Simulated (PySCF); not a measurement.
Where the electron goes

3-dimethylamino-1-propyne, C₅H₉N.
Structure used (GFN2-xTB), in Å, numbered top down from 1:
```xyz
15
C5H9N angstrom
C      1.5569   -2.4949   -0.8938
C      0.8027   -1.7542   -0.3332
C     -0.0951   -0.8460    0.3560
N     -0.4739    0.2773   -0.4899
C      0.6687    1.0973   -0.8292
C     -1.5251    1.0612    0.1180
H      2.2052   -3.1552   -1.3879
H      0.3923   -0.5131    1.2947
H     -1.0051   -1.3954    0.6201
H      0.3561    1.8666   -1.5338
H      1.4243    0.4730   -1.3025
H      1.1165    1.5874    0.0516
H     -1.2161    1.5318    1.0668
H     -1.8231    1.8471   -0.5748
H     -2.3887    0.4251    0.3102
```

Computed, not measured: TDDFT CAM-B3LYP/def2-SVPD, vertical, gas phase, core orbitals frozen in the response (PySCF).

Kohn–Sham orbitals with the atoms that hold most of them (Löwdin shares over 4%, at most four atoms; ? is withheld):

```
orbital  ε (eV)                            atoms
 LUMO+2    2.03  C1 21%, C2 11%, H14 11%, C6 11%
 LUMO+1    1.91   C1 32%, C2 14%, H7 12%, H11 8%
   LUMO    1.32                                ?
   HOMO   -7.82      N4 58%, C6 8%, C5 8%, C3 7%
 HOMO-1   -9.23                                ?
 HOMO-2   -9.40     C1 42%, C2 41%, C3 5%, H7 4%
 HOMO-3  -11.80  C5 28%, C6 22%, H11 16%, N4 12%
```

Q: Give the leading atoms of the HOMO-1.

A: C1 (bonded to C and H) 41%; C2 (bonded to 2 C) 39%; C3 (bonded to C, N and 2 H) 7%; H7 (bonded to C) 4%. By element: carbon 88% or more, hydrogen 4% or more.

Q: Give the leading atoms of the LUMO.

A: C6 (bonded to N and 3 H) 17%; C3 (bonded to C, N and 2 H) 12%; C5 (bonded to N and 3 H) 10%; C1 (bonded to C and H) 9%.

Q: How does S1 compare with the orbital gap of 9.14 eV?

A: S1 is at 6.13 eV (f = 0.022), 3.01 eV below the gap, made of HOMO→LUMO (85%), HOMO→LUMO+1 (9%). Without the coupling terms of the response equations the lowest excitation would equal the gap.

Next come S2 at 6.53 eV (f 0.0018), HOMO-1→LUMO+1 (31%), HOMO-1→LUMO+2 (16%), HOMO-1→LUMO+4 (12%); S3 at 6.79 eV (f 0.0089), HOMO→LUMO+1 (47%), HOMO→LUMO+2 (30%); S4 at 6.91 eV (f 0.0022), HOMO-1→LUMO+3 (27%), HOMO-2→LUMO+1 (21%), HOMO-2→LUMO+2 (10%); S5 at 7.05 eV (f 0.0015), HOMO-2→LUMO+3 (51%), HOMO-2→LUMO+4 (12%).

Löwdin shares depend on the basis, the more so with diffuse functions.

Hardware: Arm Neoverse V1, one thread, no GPU, shared host. Cost: 32 s.

One conformer stands for the species.
